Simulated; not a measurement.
Computed with an electronic-structure code on PBE0-D4/def2-TZVP structures; ΔE is electronic, products minus reactants. CCSD(T)/CBS is the MP2 limit (def2-TZVPP, def2-QZVPP) plus CCSD(T) − MP2 in def2-TZVPP, frozen cores. This one scheme is used for every species. DFT in def2-TZVPP. One conformer a species, not always the lowest.

`CC1=C(O)CC1` + H–F → `CC1=C(F)CC1` + H₂O  (substitution at a C–O bond)

Problem. Is it downhill or uphill in electronic energy at CCSD(T)/CBS, and by how much? (An estimate is asked.)

Solution. The program gave: Uphill: ΔE = +0.10 eV.

Problem. What do these levels give: r2SCAN-D4, PBE0-D4, PBE, r2SCAN, HF/def2-TZVPP, MP2/CBS(def2)? (Best estimate.)

Solution. Computed: r2SCAN-D4 0.06, PBE0-D4 0.10, PBE 0.06, r2SCAN 0.05, HF/def2-TZVPP 0.02, MP2/CBS(def2) 0.16 eV.

Largest T1 diagnostic among the species: 0.011.

The D4 term adds +0.04 eV with B3LYP and +0.02 eV with PBE0; it sums over pairs of atoms, weighted by their polarisabilities, and B3LYP, whose exchange is more repulsive, gets the larger term. In def2-TZVPP, CCSD(T) changes the Hartree–Fock value by +0.08 eV (the triples alone add +0.01 eV) and MP2 changes it by +0.14 eV.

B3LYP here is the variant with VWN-RPA as its local correlation; programs differ in this.

Wall-clock times of runs on species here (2 to 14 atoms): CCSD(T)/def2-QZVPP single point (2 runs), 0.75 to 1.4 s each on 2 threads; CCSD(T)/def2-TZVPP single point (4 runs), 0.25 s to 12 min each on 2 to 4 threads. They ran on Arm Neoverse V1 or Arm Neoverse V2 (where recorded). Some hosts were shared, so the times are rough. The program was a development build.
